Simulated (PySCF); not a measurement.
# One shape, several levels: C5H8O (SMILES C=C/C=C\CO)

We compute a comparison of 6 runs (HF/3-21G, HF/cc-pVDZ, HF/def2-SVP, PBE0/STO-3G, B2PLYP/6-31G, B3LYP/6-31G*) of C5H8O. Input form: a Python script.

The results are computed with PySCF 2.14.0.

1 further run of the same task is left out (set aside as unsound or not needed).

### 1 The structure to begin with

C5H8O: 14 atoms, total charge 0, spin state singlet. As SMILES, `C=C/C=C\CO`. The coordinates come from a GFN2-xTB relaxation. This is one conformer, not always the lowest.

Bond lengths: C1–C2 1.329 Å, C2–C3 1.445 Å, C3–C4 1.334 Å, C4–C5 1.504 Å, C5–O6 1.418 Å, C1–H7 1.078 Å, C1–H8 1.076 Å, C2–H9 1.080 Å, C3–H10 1.083 Å, C4–H11 1.080 Å, C5–H12 1.099 Å, C5–H13 1.102 Å, O6–H14 0.963 Å. Some angles: C1–C2–C3 123.1°, C2–C3–C4 125.5°, C3–C4–C5 124.7°, C4–C5–O6 109.4°, C1–C2–H9 120.1°, C3–C2–H9 116.8°, C2–C1–H7 121.6°, C2–C1–H8 122.1°, C2–C3–H10 115.7°, C4–C3–H10 118.8°.

### 2 Energy and gradient at HF/3-21G (run 1)

job.py reads:

```python
from pyscf import gto, scf

mol = gto.M(
    atom='''
C     -0.270130    -2.548490     0.347870
C     -0.259560    -1.223510     0.242950
C      0.487810    -0.519000    -0.773390
C      0.531430     0.805160    -0.924940
C     -0.191120     1.792410    -0.049980
O      0.324090     1.718340     1.269260
H      0.287330    -3.172810    -0.331940
H     -0.828900    -3.056920     1.114620
H     -0.812290    -0.619770     0.947230
H      1.053890    -1.141080    -1.455520
H      1.138660     1.232750    -1.709110
H     -0.055070     2.805870    -0.451830
H     -1.270040     1.568620    -0.046830
H     -0.136090     2.358450     1.821600
''',
    max_memory=1860,
    verbose=4,
    basis='3-21g',
)

mf = scf.RHF(mol)
mf.conv_tol = 1e-10
mf.kernel()
if not mf.converged:
    mf = mf.newton().run(mf.mo_coeff, mf.mo_occ)

e_final = mf.e_tot
print('E(%s) = %.9f' % ('HF', e_final))
grad = mf.nuc_grad_method().kernel()
mf.analyze()
```

Command:

```bash
$ OMP_NUM_THREADS=1 python job.py
```

Standard output:

```text
PySCF version 2.14.0

[... 89 lines left out ...]
DFT Exchange-Correlation Energy =      -36.867263686509489
[... 11 lines left out ...]
MO #10  energy= -0.918413642988106 occ= 2
[... 9 lines left out ...]
MO #20  energy= -0.463798624403233 occ= 2
[... 9 lines left out ...]
MO #30  energy= 0.339103289887424  occ= 0
[... 9 lines left out ...]
MO #40  energy= 0.91761150370538   occ= 0
[... 9 lines left out ...]
MO #50  energy= 1.19542098457099   occ= 0
[... 9 lines left out ...]
MO #60  energy= 1.60786867072112   occ= 0
[... 9 lines left out ...]
MO #70  energy= 3.40941076856843   occ= 0
[... 87 lines left out ...]
Dipole moment(X, Y, Z, Debye): -1.45476,  1.19888, -0.48181
```

Run time: 6 s. Hardware: 1 thread of Intel Xeon at 2.70GHz, shared host; peak memory 0.14 GiB.

### 3 Energy and gradient at HF/cc-pVDZ (run 2)

input.py reads:

```python
# C=C/C=C\CO
from pyscf import gto

system = gto.M(
    atom='''
C     -0.510472    -4.815948     0.657379
C     -0.490497    -2.312099     0.459109
C      0.921827    -0.980768    -1.461495
C      1.004257     1.521532    -1.747883
C     -0.361164     3.387164    -0.094449
O      0.612441     3.247192     2.398554
H      0.542975    -5.995742    -0.627276
H     -1.566394    -5.776742     2.106327
H     -1.535006    -1.171196     1.790005
H      1.991563    -2.156329    -2.750534
H      2.151756     2.329560    -3.229750
H     -0.104067     5.302326    -0.853835
H     -2.400028     2.964262    -0.088496
H     -0.257173     4.456825     3.442325
''',
    max_memory=1860,
    basis='cc-pvdz',
    unit='bohr',
    verbose=4,
)

mf = system.RHF()
mf.conv_tol = 1e-10
mf.kernel()
if not mf.converged:
    mf = mf.newton().run(mf.mo_coeff, mf.mo_occ)

e_tot = mf.e_tot
print('Final energy', e_tot)
grad = mf.nuc_grad_method().kernel()
mf.analyze()
```

Command:

```bash
$ OMP_NUM_THREADS=1 python input.py
```

Standard output:

```text
PySCF version 2.14.0

[... 85 lines left out ...]
Nuclear Repulsion Energy =             219.282296360755566
[... 17 lines left out ...]
MO #12  energy= -0.730161739736759 occ= 2
[... 15 lines left out ...]
MO #28  energy= 0.226907489443823  occ= 0
[... 15 lines left out ...]
MO #44  energy= 0.733875565159666  occ= 0
[... 15 lines left out ...]
MO #60  energy= 1.08868944017531   occ= 0
[... 15 lines left out ...]
MO #76  energy= 1.62669631147143   occ= 0
[... 15 lines left out ...]
MO #92  energy= 2.03693024490224   occ= 0
[... 15 lines left out ...]
MO #108 energy= 2.58312246057515   occ= 0
[... 15 lines left out ...]
MO #124 energy= 4.11703557058732   occ= 0
[... 141 lines left out ...]
Dipole moment(X, Y, Z, Debye): -1.22660,  1.10955, -0.30797
```

It took 28 s on 1 thread of Intel Xeon at 2.70GHz, shared host; peak memory 0.34 GiB.

Runs 3 to 4 aren't shown in full; the table further down has their settings and results.

### 4 A single-point energy at B2PLYP/6-31G (run 5)

input.py reads:

```python
# C=C/C=C\CO
from pyscf import gto, dft, mp

system = gto.M(
    atom='''
C       -0.270130      -2.548490       0.347870
C       -0.259560      -1.223510       0.242950
C        0.487810      -0.519000      -0.773390
C        0.531430       0.805160      -0.924940
C       -0.191120       1.792410      -0.049980
O        0.324090       1.718340       1.269260
H        0.287330      -3.172810      -0.331940
H       -0.828900      -3.056920       1.114620
H       -0.812290      -0.619770       0.947230
H        1.053890      -1.141080      -1.455520
H        1.138660       1.232750      -1.709110
H       -0.055070       2.805870      -0.451830
H       -1.270040       1.568620      -0.046830
H       -0.136090       2.358450       1.821600
''',
    basis='6-31g',
    max_memory=1860,
    spin=0,
    verbose=3,
)

myscf = dft.RKS(system)
myscf.xc = '0.53*HF + 0.47*B88, 0.73*LYP'
myscf.conv_tol = 1e-10
myscf.grids.level = 5
myscf.kernel()
if not myscf.converged:
    myscf = myscf.newton().run(myscf.mo_coeff, myscf.mo_occ)

pt = mp.MP2(myscf, frozen=6).run()
e_final = myscf.e_tot + 0.27 * pt.e_corr
print('PT2 part  %.8f' % (0.27 * pt.e_corr))
print('Final energy', e_final)
myscf.analyze()
```

Command:

```bash
$ OMP_NUM_THREADS=1 python input.py
```

Standard output:

```text
converged SCF energy = -269.844649038437
[... 11 lines left out ...]
MO #7   energy= -1.17026112456868  occ= 2
[... 8 lines left out ...]
MO #16  energy= -0.501492753938694 occ= 2
[... 8 lines left out ...]
MO #25  energy= 0.128392781203594  occ= 0
[... 8 lines left out ...]
MO #34  energy= 0.321047587908096  occ= 0
[... 8 lines left out ...]
MO #43  energy= 0.705488304409263  occ= 0
[... 8 lines left out ...]
MO #52  energy= 0.954841115423259  occ= 0
[... 8 lines left out ...]
MO #61  energy= 1.18090214573926   occ= 0
[... 8 lines left out ...]
MO #70  energy= 1.93854972742862   occ= 0
[... 15 lines left out ...]
Dipole moment(X, Y, Z, Debye): -1.47792,  1.24175, -0.48038
```

Wall time 34 s (1 thread of Intel Xeon at 2.70GHz, shared host); peak memory 0.38 GiB.

### 5 Energy and forces at B3LYP/6-31G(d) (spherical functions) (run 6)

calc.py reads:

```python
from pyscf import gto, dft

mol = gto.M(
    atom='''
C     -0.270130    -2.548490     0.347870
C     -0.259560    -1.223510     0.242950
C      0.487810    -0.519000    -0.773390
C      0.531430     0.805160    -0.924940
C     -0.191120     1.792410    -0.049980
O      0.324090     1.718340     1.269260
H      0.287330    -3.172810    -0.331940
H     -0.828900    -3.056920     1.114620
H     -0.812290    -0.619770     0.947230
H      1.053890    -1.141080    -1.455520
H      1.138660     1.232750    -1.709110
H     -0.055070     2.805870    -0.451830
H     -1.270040     1.568620    -0.046830
H     -0.136090     2.358450     1.821600
''',
    max_memory=1860,
    basis='6-31g*',
    verbose=4,
    spin=0,
)

myscf = dft.RKS(mol, xc='b3lyp')
myscf.grids.level = 5
myscf.conv_tol = 1e-10
myscf.kernel()
if not myscf.converged:
    myscf = myscf.newton().run(myscf.mo_coeff, myscf.mo_occ)

energy = myscf.e_tot
print('Final energy', energy)
grad = myscf.nuc_grad_method().kernel()
dip = myscf.dip_moment()
pop, q = myscf.mulliken_pop()
```

Command:

```bash
$ OMP_NUM_THREADS=1 python calc.py
```

Standard output:

```text
PySCF version 2.14.0

[... 84 lines left out ...]
converged SCF energy = -270.501273762388
Final energy -270.50127376238805
[... 12 lines left out ...]
Dipole moment(X, Y, Z, Debye): -1.14467,  1.02380, -0.22450
[... 115 lines left out ...]
charge of   13H =      0.39538
```

Wall time 73 s (1 thread of Intel Xeon at 2.70GHz, shared host); peak memory 1 GiB.

### 6 Overview of the runs

| run | level | integration grid | task | energy (Eh) | dipole moment (D) | HOMO energy (eV) | LUMO energy (eV) | wall time |
| --- | --- | --- | --- | --- | --- | --- | --- | --- |
| 1 | HF/3-21G | – | gradient | -267.301922 | 1.95 | -8.55 | 3.36 | 6 s |
| 2 | HF/cc-pVDZ | – | gradient | -268.825019 | 1.68 | -8.57 | 3.17 | 28 s |
| 3 | HF/def2-SVP | – | gradient | -268.604826 | 1.75 | -8.65 | 3.06 | 24 s |
| 4 | PBE0/STO-3G | 5 | gradient | -266.781150 | 1.36 | -4.07 | 2.00 | 32 s |
| 5 | B2PLYP/6-31G | 5 | energy | -270.034487 | 1.99 | -7.10 | 0.96 | 34 s |
| 6 | B3LYP/6-31G* (spherical functions) | 5 | gradient | -270.501274 | 1.55 | -6.09 | -0.63 | 73 s |

### 7 Outcome

| quantity | value |
| --- | --- |
| run 6: total energy | -270.50127 Eh |
| run 6: dipole moment | 1.55 D |
| run 6: HOMO energy | -6.09 eV |
| run 6: LUMO energy | -0.63 eV |
| run 6: HOMO–LUMO gap | 5.46 eV |
| run 6: largest force on an atom | 0.637 eV/Å |

**Reading.** The dipole moment (its size) runs from 1.36 D (PBE0/STO-3G) to 1.99 D (B2PLYP/6-31G). The two ends differ in method and basis. A double hybrid's value is that of its SCF part. The HOMO–LUMO gap runs from 5.46 eV (B3LYP/6-31G*) to 11.90 eV (HF/3-21G). Totals of different functionals can't be ranked against each other. In run 4 the basis is minimal, so the values are rough. All runs together took 3.3 min, the longest 73 s.
